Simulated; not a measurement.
**A small benchmark: atomisation enthalpy at 298 K**

8 molecules; the atomisation enthalpy at 298 K in kJ/mol, computed less measured. Shapes, held fixed at every level: PBE0-D4/def2-TZVP. Flexible molecules stand in one conformer, not always the lowest. Thermal terms are harmonic and unscaled (PBE0-D4/def2-TZVP); the spin-orbit lowering of the free atoms is taken from their spectra. Programs: an electronic-structure code. Measured values: Active Thermochemical Tables, CRC Handbook of Chemistry and Physics, NIST-JANAF tables.

Levels: A = SPW92/def2-TZVPP; B = wB97X-V/def2-TZVPP; C = CCSD(T)/CBS estimate.

```csv
molecule,from tabulated heats,A,B,C
SO2F2 (sulfuryl fluoride),1693,+535,-3,-3
C2HF3 (trifluoroethylene),2378,+567,+15,+2
C2H4O2 (acetic acid),3236,+567,-2,-7
"C3H3F3 (3,3,3-trifluoropropene)",3657,+717,+15,+3
C3H6O2 (methyl acetate),4370,+728,0,-12
C4H9N (pyrrolidine),5306,+799,+13,-10
C4H9NO (isobutyramide),5834,+923,+12,-11
C6H10 (1-methylcyclopentene),6485,+932,-2,-19
```

**Question.** Which level does best on this set, which worst, and which err to one side?

**Answer.** 
| level | kind | mean error | mean absolute error | worst case |
| --- | --- | --- | --- | --- |
| SPW92/def2-TZVPP | LDA | +721.0 | 721.0 | C6H10 |
| wB97X-V/def2-TZVPP | range-separated hybrid | +6.0 | 7.8 | C2HF3 |
| CCSD(T)/CBS estimate | coupled cluster or CI | -7.1 | 8.4 | C6H10 |

On this set wB97X-V/def2-TZVPP has the smallest mean absolute error and SPW92/def2-TZVPP the largest. SPW92/def2-TZVPP is too high in 8 of 8; CCSD(T)/CBS estimate is too low in 6 of 8. The CCSD(T) estimate runs low because cores are frozen (4 to 5 kJ/mol a carbon) and zero-point terms are unscaled, so a functional's lead of this size is partly cancellation. The heats of C3H3F3 come from older tables and can be uncertain by 10 kJ/mol or more. The tabulated values of SO2F2, C2HF3 are in doubt (older tables, estimates, or at odds with other calculations) and kept here. Over the 6 molecules whose values aren't doubted the mean absolute errors are A 777.7; B 7.3; C 10.3. The smallest two are near a tie. For SPW92/def2-TZVPP and CCSD(T)/CBS estimate the error grows with the size of the molecule. The CBS estimate extrapolates MP2 from def2-TZVPP and def2-QZVPP and adds CCSD(T) − MP2 in the triple-zeta set, cores frozen. The set is small.

Cost: 24 of the runs behind this (inputs of 5 to 16 atoms) took 0.55 s to 6.2 min of wall time each (median 6.3 s), on 2 to 4 threads of various AMD EPYC and Arm Neoverse processors (where recorded), plus one NVIDIA H100 GPU for 6 of the runs. Of these: wB97X-V/def2-TZVPP single point (8 runs), 2.8 to 13 s each on 2 to 4 threads, plus one NVIDIA H100 GPU for 2 of the runs; PBE0-D4/def2-TZVP vibrational analysis (8 runs), 19 s to 6.2 min each on 2 to 4 threads, plus one NVIDIA H100 GPU for 2 of the runs. The times give a sense of scale, and aren't a controlled comparison. Some hosts and some GPUs were shared with other jobs. The program was a development build.
